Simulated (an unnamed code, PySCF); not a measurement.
Species: C4H8Cl2, net charge 0, singlet state. SMILES: C[C@H](Cl)CCCl
Structure (B3LYP-D3(BJ)/def2-TZVP (unnamed code) minimum search):
```xyz
14

C     -2.3265     0.7480     0.5144
C     -0.9958     0.2045     0.0361
C      0.1046     0.3336     1.0767
C      1.4816    -0.1025     0.6208
Cl     2.1038     0.9384    -0.7235
Cl    -1.1968    -1.5530    -0.4249
H     -2.2255     1.8138     0.7343
H     -3.0951     0.6250    -0.2470
H     -2.6534     0.2373     1.4212
H     -0.6912     0.6879    -0.8893
H     -0.1643    -0.2606     1.9556
H      0.1448     1.3798     1.3929
H      1.4753    -1.1200     0.2408
H      2.2061    -0.0175     1.4261
```


Property: enthalpy of formation at 298 K (from the atomisation energy, B3LYP-D3(BJ)/def2-TZVP harmonic zero-point and thermal terms from PySCF, and the atoms' enthalpies of formation in the G2/97 table; no spin-orbit terms, and no core term in the frozen-core levels), in kcal/mol. Cores are frozen in the correlated levels unless marked. UHF or UKS for open shells. No spin-orbit coupling. Non-relativistic unless marked X2C. The coupled-cluster limit lacks core correlation, which all-electron functionals hold. CBS marks a two-point X^-3 extrapolation of the correlation energy; Hartree-Fock from the larger set.

| level | program | enthalpy of formation at 298 K (kcal/mol) | minus last row |
|---|---|---|---|
| PBE-D4/def2-TZVPD | unnamed code + dftd4 | -74.1 | -27.6 |
| r2SCAN/def2-TZVPD | unnamed code | -48.4 | -1.9 |
| B3LYP-D3(BJ)/def2-TZVPD | unnamed code + dftd3 | -44.6 | 1.9 |
| PBE0-D4/def2-TZVP | unnamed code + dftd4 | -57.5 | -11.0 |
| r2SCAN0-D4/def2-TZVPD | unnamed code + dftd4 | -37.6 | 8.9 |
| LC-wPBE-D3(BJ)/def2-TZVPD | unnamed code + dftd3 | -49.9 | -3.4 |
| MP2/6-31G | unnamed code | 136.2 | 182.7 |
| MP2/aug-cc-pV(D+d)Z | unnamed code | 9.0 | 55.5 |
| MP2/cc-pV(Q+d)Z | unnamed code | -53.9 | -7.4 |
| RI-MP2/cc-pV(Q+d)Z | unnamed code | -53.7 | -7.2 |
| CCSD/cc-pV(D+d)Z | unnamed code | 54.5 | 101.0 |
| CCSD/CBS(cc-pV(T+d)Z,cc-pV(Q+d)Z) | unnamed code | -25.9 | 20.6 |
| X2C-CCSD(T)/cc-pVTZ-DK | unnamed code | -14.6 | 31.9 |
| CCSD(T) with core electrons (1s frozen past Ne)/cc-pwCVTZ | unnamed code | -22.2 | 24.3 |
| CCSD(T)/CBS(cc-pV(T+d)Z,cc-pV(Q+d)Z) | unnamed code | -46.5 | 0.0 |
